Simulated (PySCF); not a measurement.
# BClH2 (SMILES BCl) at 3 levels

Aim: a comparison of 3 runs (SVWN5/STO-3G, UPBE0/STO-3G, UCCSD(T)/STO-3G) of BClH2. The job is set up through a Python script.

The results are computed with PySCF 2.14.0.

**1. The structure to begin with**

The species is BClH2 (4 atoms), typed as a singlet with charge 0. As SMILES, `BCl`. The start is not the relaxed shape.

Bond lengths: B1–H3 1.190 Å, B1–H4 1.190 Å. Angles: H3–B1–H4 123.7°. A long contact: B1–Cl2 2.600 Å.

**2. A single-point energy at SVWN5/STO-3G (run 1)**

calc.py reads:

```python
from pyscf import gto, dft

mol = gto.M(
    atom=[
    ('B', (-0.857556, 0.230202, -0.473553)),
    ('Cl', (1.365000, -0.395300, 0.721200)),
    ('H', (-1.847056, -0.350998, -0.157853)),
    ('H', (-0.827456, 1.081302, -1.304853)),
],
    verbose=3,
    max_memory=1860,
    charge=0,
    basis='sto-3g',
)

myscf = dft.RKS(mol)
myscf.xc = 'svwn'
myscf.grids.level = 5
myscf.conv_tol = 1e-10
myscf.kernel()
if not myscf.converged:
    myscf = myscf.newton().run(myscf.mo_coeff, myscf.mo_occ)

e_final = myscf.e_tot
print(f'total energy: {e_final:.8f} hartree')
```

Command:

```bash
$ OMP_NUM_THREADS=1 python calc.py
```

The program printed:

```text
converged SCF energy = -478.960072790289
total energy: -478.96007279 hartree
```

Run time: 1.6 s. Hardware: 1 thread of Arm Neoverse V1, shared host; peak memory 0.14 GiB.

**3. The energy at UPBE0/STO-3G (run 2)**

job.py reads:

```python
from pyscf import gto, dft

mol = gto.M(
    atom='B -0.857556 0.230202 -0.473553; Cl 1.365000 -0.395300 0.721200; H -1.847056 -0.350998 -0.157853; H -0.827456 1.081302 -1.304853',
    verbose=3,
    max_memory=1860,
    spin=0,
    basis='sto-3g',
    charge=0,
)

mf = dft.UKS(mol)
mf.xc = 'pbe0'
mf.conv_tol = 1e-10
mf.grids.level = 5
mf.kernel()
if not mf.converged:
    mf = mf.newton().run(mf.mo_coeff, mf.mo_occ)
for _ in range(3):
    mo, _, stable, _ = mf.stability(return_status=True)
    if stable:
        break
    mf.kernel(mf.make_rdm1(mo, mf.mo_occ))

etot = mf.e_tot
print('E(%s) = %.9f' % ('PBE0', etot))
```

Command:

```bash
$ OMP_NUM_THREADS=1 python job.py
```

The program printed:

```text
converged SCF energy = -480.628876126662  <S^2> = 5.316636e-12  2S+1 = 1
<class 'pyscf.dft.uks.UKS'> wavefunction is stable in the internal stability analysis
E(PBE0) = -480.628876127
```

It took 8.1 s on 1 thread of Arm Neoverse V1, shared host; peak memory 0.32 GiB.

**4. The energy at UCCSD(T)/STO-3G (run 3)**

input.py reads:

```python
from pyscf import gto, cc

mol = gto.Mole()
mol.atom = '''
B     -1.620546     0.435019    -0.894885
Cl     2.579476    -0.747009     1.362870
H     -3.490430    -0.663290    -0.298299
H     -1.563665     2.043365    -2.465815
'''
mol.verbose = 3
mol.basis = 'sto-3g'
mol.unit = 'bohr'
mol.max_memory = 1860
mol.build()

hf = mol.UHF()
hf.conv_tol = 1e-10
hf.kernel()
if not hf.converged:
    hf = hf.newton().run(hf.mo_coeff, hf.mo_occ)
for _ in range(3):
    mo, _, stable, _ = hf.stability(return_status=True)
    if stable:
        break
    hf.kernel(hf.make_rdm1(mo, hf.mo_occ))

mycc = cc.CCSD(hf, frozen=6)
mycc.kernel()
e_t = mycc.ccsd_t()
e_tot = mycc.e_tot + e_t
print('E(%s) = %.9f' % ('CCSD(T)', e_tot))
```

Command:

```bash
$ OMP_NUM_THREADS=1 python input.py
```

The program printed:

```text
converged SCF energy = -479.978643943907  <S^2> = 2.8634872e-12  2S+1 = 1
<class 'pyscf.scf.uhf.UHF'> wavefunction has an internal instability
converged SCF energy = -479.989651008948  <S^2> = 0.48204442  2S+1 = 1.7111919
<class 'pyscf.scf.uhf.UHF'> wavefunction is stable in the internal stability analysis
E(UCCSD) = -480.0609198742711  E_corr = -0.07126886532259863
UCCSD(T) correction = -0.00107959166203011
E(CCSD(T)) = -480.061999466
```

It took 0.97 s on 1 thread of Arm Neoverse V1, shared host; peak memory 0.12 GiB.

**5. Overview of the runs**

| run | level | follow instability | integration grid | frozen core orbitals | energy (Eh) | dipole moment (D) of the reference | HOMO energy (eV) | LUMO energy (eV) | wall time |
| --- | --- | --- | --- | --- | --- | --- | --- | --- | --- |
| 1 | SVWN5/STO-3G | – | 5 | – | -478.960073 | 3.37 | -4.13 | -2.27 | 1.6 s |
| 2 | UPBE0/STO-3G | yes | 5 | – | -480.628876 | 3.86 | -5.55 | -0.96 | 8.1 s |
| 3 | UCCSD(T)/STO-3G | yes | – | 6 | -480.061999 | 2.67 | -9.03 | 3.11 | 0.97 s |

**6. Outcome**

```
                                          quantity          value
                               run 3: total energy  -480.06200 Eh
       run 3: dipole moment (Hartree–Fock density)         2.67 D
        run 3: HOMO energy (Hartree–Fock orbitals)       -9.03 eV
        run 3: LUMO energy (Hartree–Fock orbitals)        3.11 eV
      run 3: HOMO–LUMO gap (Hartree–Fock orbitals)       12.15 eV
run 3: correlation energy (6 core orbitals frozen)      -72.3 mEh
                             run 3: (T) correction      -1.08 mEh
                                       run 3: ⟨S²⟩          0.482
                              run 3: T1 diagnostic          0.078
```

Totals of different functionals can't be ranked against each other. Spin contamination: run 3 ⟨S²⟩ = 0.48. All runs together took 11 s, the longest 8.1 s.
